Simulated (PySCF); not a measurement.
Q: Give a PBE0-D3(BJ)/def2-SVP geometry of trans-1,2-difluoroethene, `F/C=C/F`.

A: 
```xyz
6
C2H2F2 angstrom
F      0.8302   -0.6016   -1.4354
C      0.4237    0.2107   -0.4665
C     -0.4237   -0.2107    0.4665
F     -0.8302    0.6016    1.4354
H      0.8350    1.2227   -0.5055
H     -0.8350   -1.2227    0.5055
```

Orientation and origin are arbitrary. Atoms count from 1 in this order. The 4 heavy atoms lie in one plane (0.000 Å rms).

Bonds between heavy atoms (Å): F1–C2 1.328, C2=C3 1.329, C3–F4 1.328.

Level of theory: PySCF 2.14.0, PBE0-D3(BJ)/def2-SVP geometry optimisation, gas phase.

Point group: C2h (tolerance 0.08 Å). Stationary, but not proved a minimum.


Give a PBE0-D3(BJ)/def2-SVP geometry of `[SiH3]C[SiH3]`.

```
atom  x, y, z in Å
Si1    1.442    0.714    0.010
C2     0.231   -0.720   -0.134
Si3   -1.584   -0.263    0.062
H4     2.850    0.244   -0.175
H5     1.148    1.748   -1.029
H6     1.329    1.354    1.357
H7     0.490   -1.478    0.626
H8     0.368   -1.198   -1.120
H9    -1.986    0.723   -0.987
H10   -1.822    0.354    1.403
H11   -2.455   -1.472   -0.065
```

Any rigid rotation of these coordinates is as good. Atoms count from 1 in this order. Si1 (SiH3 silicon) is tetrahedral (angles from 108.3° to 110.9°).

Bonds between heavy atoms (Å): Si1–C2 1.882, C2–Si3 1.882.

The calculation used PBE0-D3(BJ)/def2-SVP geometry optimisation, gas phase (PySCF 2.14.0).

Point group: C2v (tolerance 0.08 Å). Whether it is a minimum is left open (no frequencies).


Problem. Write Cartesian coordinates for `N#CC[SeH]` as optimised with PBE0-D3(BJ)/def2-SVP.

Solution. 
```xyz
7
C2H3NSe angstrom
N      1.5658   -1.6428   -0.4538
C      0.9289   -0.6815   -0.3509
C      0.1198    0.5116   -0.2006
Se    -1.7678    0.1349    0.1856
H      0.1152    1.0797   -1.1425
H      0.5381    1.1599    0.5820
H     -1.4833   -0.5306    1.4660
```

Any rigid rotation of these coordinates is as good. Atoms count from 1 in this order. The 4 heavy atoms lie in one plane (0.003 Å rms).

Bonds between heavy atoms (Å): N1≡C2 1.158, C2–C3 1.449, C3–Se4 1.963.

The calculation used PBE0-D3(BJ)/def2-SVP geometry optimisation, gas phase (PySCF).

Stationary, but not proved a minimum. The numbers are those of one conformer (C2–C3–Se4–H 63°).


Q: Write Cartesian coordinates for BeMeBr, `[CH3][Be][Br]` as optimised with PBE0-D3(BJ)/def2-SVP.

A: 
```xyz
6
CH3BeBr angstrom
Be    -0.0082    0.0067   -0.9902
C      0.0025   -0.0003    0.6780
H     -0.4435    0.9173    1.0998
H      1.0277   -0.0742    1.0813
H     -0.5665   -0.8526    1.0888
Br    -0.0120    0.0031   -2.9577
```

Orientation and origin are arbitrary. Atoms count from 1 in this order. 

Bonds between heavy atoms (Å): Be1–C2 1.668, Be1–Br6 1.968.

Computed, not measured: PBE0-D3(BJ)/def2-SVP geometry optimisation, gas phase in PySCF.

Point group: C3v (tolerance 0.08 Å). Not checked by PBE0-D3(BJ)/def2-SVP frequencies.


Problem. Give a PBE0-D3(BJ)/def2-SVP geometry of `ICI` (CH2I2).

Solution. 
```
atom  x, y, z in Å
I1    -1.802    0.863    0.100
C2     0.012   -0.262    0.094
I3     1.819    0.876    0.008
H4     0.039   -0.847    1.019
H5    -0.009   -0.913   -0.785
```

Orientation and origin are arbitrary. Atoms count from 1 in this order. 

Bonds between heavy atoms (Å): I1–C2 2.135, C2–I3 2.137.

Theory: PBE0-D3(BJ)/def2-SVP geometry optimisation, gas phase, def2 core potentials past Kr in PySCF 2.14.0.

Point group: C2v (every atom within 0.08 Å of its image). Stationary, but not proved a minimum.

Time and hardware: 5 timed runs behind this (PBE0-D3(BJ)/def2-SVP geometry optimisation; inputs of 5 to 11 atoms) took 4.3 to 21 s of wall time each (median 11 s), on one thread of Arm Neoverse V1 (where recorded). Some hosts were shared with other jobs.
